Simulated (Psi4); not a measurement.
**TPSSh/def2-SVP run of C2H3F3 (1,1,2-trifluoroethane)**

What is the vertical singlet–triplet gap of C2H3F3 (1,1,2-trifluoroethane) at TPSSh/def2-SVP? 

The calculation is run with Psi4 1.11.

7 further runs of the same task are left out: 4 that didn't finish, 3 set aside as unsound or not needed.

## (1) The structure to begin with

C2H3F3 has 8 atoms, charge 0, and is taken as a singlet. As SMILES, `FCC(F)F`. Geometry: relaxed at PBE0-D4/def2-TZVP. This is one conformer, not always the lowest.

Bond lengths: F1–C2 1.372 Å, C2–C3 1.509 Å, C3–F4 1.352 Å, C3–F5 1.356 Å, C2–H6 1.093 Å, C2–H7 1.093 Å, C3–H8 1.095 Å. Some angles: F1–C2–C3 109.3°, C2–C3–F4 110.4°, C2–C3–F5 108.3°, F4–C3–F5 107.9°, F1–C2–H6 109.4°, F1–C2–H7 109.2°, C3–C2–H6 109.5°, C3–C2–H7 109.4°, C2–C3–H8 113.0°, F4–C3–H8 108.2°.

## (2) Energy and gradient at TPSSh/def2-SVP

c2h3f3.xyz reads:

```xyz
8
C2H3F3
F     -1.142800    -0.681000     1.163100
C     -0.188200     0.195100     0.711800
C      0.172900    -0.152400    -0.711300
F      0.824200    -1.335800    -0.756500
F      1.011700     0.803600    -1.182200
H      0.701700     0.118900     1.342500
H     -0.588500     1.211500     0.747300
H     -0.698800    -0.217000    -1.370500
```

run.py reads:

```python
import psi4

psi4.set_memory('1600 MB')
psi4.set_num_threads(1)
psi4.set_output_file('c2h3f3.out', False)

with open('c2h3f3.xyz') as f:
    atoms = ''.join(f.readlines()[2:])
geom = psi4.geometry('0 1\n' + atoms + 'symmetry c1\nno_reorient\nno_com')

options = {'basis': 'def2-SVP', 'reference': 'rks', 'puream': True, 'e_convergence': 1e-09, 'd_convergence': 1e-08, 'scf_type': 'pk', 'dft_radial_points': 99, 'dft_spherical_points': 590}
psi4.set_options(options)

E = psi4.gradient('tpssh')
print('gradient / Eh bohr^-1')
print(E.np.round(6))
for k, v in sorted(psi4.core.scalar_variables().items()):
    print(f'{k:45s} {v:18.10f}')
```

On the command line:

```sh
$ python run.py
```

c2h3f3.out:

```text
[...]
  Running in c1 symmetry.
[...]
  Nuclear repulsion =  191.359785586364609
[...]
  Multiplicity = 1
[...]
  Nalpha       = 21
  Nbeta        = 21
[...]
    Number of basis functions: 85
[...]
   @RKS iter   1:  -377.14750373240287   -2.47195e-01   5.42086e-03 DIIS/ADIIS
[...]
   @RKS iter  12:  -377.23918735270320   -5.11591e-13   7.51428e-10 DIIS
[...]
    Orbital Energies [Eh]
    ---------------------
    Doubly Occupied:
       1A    -24.620269     2A    -24.616023     3A    -24.601457
       4A    -10.287316     5A    -10.217081     6A     -1.217992
       7A     -1.164192     8A     -1.155260     9A     -0.747104
      10A     -0.632723    11A     -0.547180    12A     -0.534704
      13A     -0.517584    14A     -0.478819    15A     -0.470070
      16A     -0.408307    17A     -0.399781    18A     -0.378659
      19A     -0.369636    20A     -0.338027    21A     -0.314099
[...]
  @RKS Final Energy:  -377.23918735270320
   => Energetics <=
    Nuclear Repulsion Energy =            191.3597855863646089
    One-Electron Energy =                -902.3273058590330038
    Two-Electron Energy =                 372.9626244742169092
    DFT Exchange-Correlation Energy =     -39.2342915542517687
    Empirical Dispersion Energy =           0.0000000000000000
    VV10 Nonlocal Energy =                  0.0000000000000000
    Total Energy =                       -377.2391873527031976
[...]
 Multipole Moments:
 ------------------------------------------------------------------------------------
     Multipole            Electronic (a.u.)      Nuclear  (a.u.)        Total (a.u.)
 ------------------------------------------------------------------------------------
 L = 1.  Multiply by 2.5417464519 to convert [e a0] to [Debye]
 Dipole X            :        -10.7237101           10.5078221           -0.2158880
 Dipole Y            :         18.5583929          -18.0453727            0.5130202
 Dipole Z            :         11.8982848          -11.8260951            0.0721897
 Magnitude           :                                                    0.5612564
[...]
  -Total Gradient:
     Atom            X                  Y                   Z
    ------   -----------------  -----------------  -----------------
       1        0.003441356535     0.003415869883    -0.001529679949
       2        0.002932861624     0.002330865144    -0.000268753680
       3       -0.001068306801     0.000204912324     0.000004759974
       4       -0.002534204297     0.006033517562    -0.000469279067
       5       -0.003833185204    -0.005492809909     0.002210131058
       6       -0.005379256541    -0.000427110027    -0.002623299932
       7        0.001246586518    -0.006067166046    -0.000114864847
       8        0.005207041124    -0.000035925662     0.002804060910
[...]
```

Standard output:

```text
gradient / Eh bohr^-1
[[ 3.441e-03  3.416e-03 -1.530e-03]
 [ 2.933e-03  2.331e-03 -2.690e-04]
 [-1.068e-03  2.050e-04  5.000e-06]
 [-2.534e-03  6.034e-03 -4.690e-04]
 [-3.833e-03 -5.493e-03  2.210e-03]
 [-5.379e-03 -4.270e-04 -2.623e-03]
 [ 1.247e-03 -6.067e-03 -1.150e-04]
 [ 5.207e-03 -3.600e-05  2.804e-03]]
CURRENT ENERGY                                   -377.2391873527
CURRENT REFERENCE ENERGY                         -377.2391873527
DD SOLVATION ENERGY                                 0.0000000000
DFT FUNCTIONAL TOTAL ENERGY                      -377.2391873527
DFT TOTAL ENERGY                                 -377.2391873527
DFT VV10 ENERGY                                     0.0000000000
DFT XC ENERGY                                     -39.2342915543
GRID ELECTRONS ALPHA                               20.9999999950
GRID ELECTRONS BETA                                20.9999999950
GRID ELECTRONS TOTAL                               41.9999999900
NUCLEAR REPULSION ENERGY                          191.3597855864
ONE-ELECTRON ENERGY                              -902.3273058590
PCM POLARIZATION ENERGY                             0.0000000000
PE ENERGY                                           0.0000000000
SCF ITERATION ENERGY                             -377.2391873527
SCF ITERATIONS                                     12.0000000000
SCF TOTAL ENERGY                                 -377.2391873527
TWO-ELECTRON ENERGY                               372.9626244742
XC GRID RADIAL POINTS                              99.0000000000
XC GRID SPHERICAL POINTS                          590.0000000000
XC GRID TOTAL POINTS                           443410.0000000000
```

It took 53 s on 1 thread of Intel Xeon Platinum 8375C at 2.90GHz (Ice Lake), shared host; peak memory 0.9 GiB.

## (3) The triplet

job.inp reads:

```
memory 1600 MB

molecule {
  0 3
  F     -1.142800    -0.681000     1.163100
  C     -0.188200     0.195100     0.711800
  C      0.172900    -0.152400    -0.711300
  F      0.824200    -1.335800    -0.756500
  F      1.011700     0.803600    -1.182200
  H      0.701700     0.118900     1.342500
  H     -0.588500     1.211500     0.747300
  H     -0.698800    -0.217000    -1.370500
  units angstrom
  symmetry c1
  no_reorient
  no_com
}

set globals {
  basis                def2-SVP
  reference            uks
  puream               true
  e_convergence        1e-09
  d_convergence        1e-08
  scf_type             pk
  dft_radial_points    99
  dft_spherical_points 590
  maxiter              200
}

E, wfn = gradient('tpssh', return_wfn=True)
oeprop(wfn, 'MULLIKEN_CHARGES', 'MAYER_INDICES', 'WIBERG_LOWDIN_INDICES')
```

On the command line:

```sh
$ psi4 job.inp job.out -n 1
```

job.out:

```text
[...]
  Running in c1 symmetry.
[...]
  Nuclear repulsion =  191.359785586364609
[...]
  Multiplicity = 3
[...]
  Nalpha       = 22
  Nbeta        = 20
[...]
    Number of basis functions: 85
[...]
   @UKS iter   1:  -376.77020727330716    1.30102e-01   6.12948e-03 ADIIS/DIIS
[...]
   @UKS iter  18:  -376.91469839961741   -6.53699e-12   6.48136e-09 DIIS
[...]
   @S^2 Observed:                2.002617532E+00
[...]
    Orbital Energies [Eh]
    ---------------------
    Alpha Occupied:
       1A    -24.650796     2A    -24.638334     3A    -24.627104
       4A    -10.305901     5A    -10.218906     6A     -1.242613
       7A     -1.191272     8A     -1.181426     9A     -0.774283
      10A     -0.651239    11A     -0.569842    12A     -0.559969
      13A     -0.545008    14A     -0.501065    15A     -0.482840
      16A     -0.438863    17A     -0.433931    18A     -0.402921
      19A     -0.399197    20A     -0.351912    21A     -0.350750
      22A     -0.000142
    Alpha Virtual:
      23A      0.064340    24A      0.080709    25A      0.107552
[...]
  @UKS Final Energy:  -376.91469839961741
   => Energetics <=
    Nuclear Repulsion Energy =            191.3597855863646089
    One-Electron Energy =                -901.4802492270733865
    Two-Electron Energy =                 372.3646330578414450
    DFT Exchange-Correlation Energy =     -39.1588678167500817
    Empirical Dispersion Energy =           0.0000000000000000
    VV10 Nonlocal Energy =                  0.0000000000000000
    Total Energy =                       -376.9146983996174072
[...]
 Multipole Moments:
 ------------------------------------------------------------------------------------
     Multipole            Electronic (a.u.)      Nuclear  (a.u.)        Total (a.u.)
 ------------------------------------------------------------------------------------
 L = 1.  Multiply by 2.5417464519 to convert [e a0] to [Debye]
 Dipole X            :        -10.6130833           10.5078221           -0.1052611
 Dipole Y            :         18.3194061          -18.0453727            0.2740334
 Dipole Z            :         11.7372938          -11.8260951           -0.0888012
 Magnitude           :                                                    0.3066918
[...]
  -Total Gradient:
     Atom            X                  Y                   Z
    ------   -----------------  -----------------  -----------------
       1        0.076826759440     0.067975222920    -0.043073236709
       2       -0.064923104184    -0.083060946326     0.010285552636
       3        0.035038097138     0.056419070604    -0.025500010866
       4       -0.018905062747     0.002455674200     0.006195303917
       5       -0.050706536346    -0.040141395389     0.037335414332
       6       -0.007349972658     0.012680291071    -0.000841130349
       7        0.015634917727    -0.003273465035     0.003099677294
       8        0.014395384970    -0.013090539568     0.012514263571
[...]
  Mulliken Charges: (a.u.)
   Center  Symbol    Alpha    Beta     Spin     Total
       1     F     4.70889  4.39610  0.31280 -0.10499
       2     C     3.30516  2.67476  0.63040  0.02008
       3     C     3.13320  2.63938  0.49382  0.22742
       4     F     4.64179  4.51066  0.13113 -0.15245
       5     F     4.66170  4.47010  0.19160 -0.13180
       6     H     0.50250  0.44537  0.05713  0.05213
       7     H     0.50003  0.45583  0.04420  0.04413
       8     H     0.54673  0.40779  0.13894  0.04548
   Total alpha = 22.00000, Total beta = 20.00000, Total charge =  0.00000
[...]
```

Wall time 2 min (1 thread of Intel Xeon Platinum 8375C at 2.90GHz (Ice Lake), shared host); peak memory 0.91 GiB.

## (4) Summary of results

Level: TPSSh/def2-SVP.

| quantity | value |
| --- | --- |
| singlet: total energy | -377.23919 Eh |
| singlet: dipole moment | 1.43 D |
| singlet: HOMO energy | -8.55 eV |
| singlet: LUMO energy | 1.63 eV |
| singlet: HOMO–LUMO gap | 10.18 eV |
| singlet: largest force on an atom | 0.363 eV/Å |
| triplet: total energy | -376.91470 Eh |
| triplet: dipole moment | 0.78 D |
| triplet: HOMO energy (highest over α and β) | 0.00 eV |
| triplet: ⟨S²⟩ | 2.003 |
| triplet: largest force on an atom | 5.721 eV/Å |
| vertical energy of the triplet above the singlet | 8.830 eV |

What this shows: At this shape the triplet lies 8.83 eV (852 kJ/mol) above the singlet. The largest force (singlet) is 0.36 eV/Å: the shape isn't a stationary point for this species at this level. Mulliken charges (triplet) run from -0.15 on F4 to +0.23 on C3; they depend strongly on the basis.
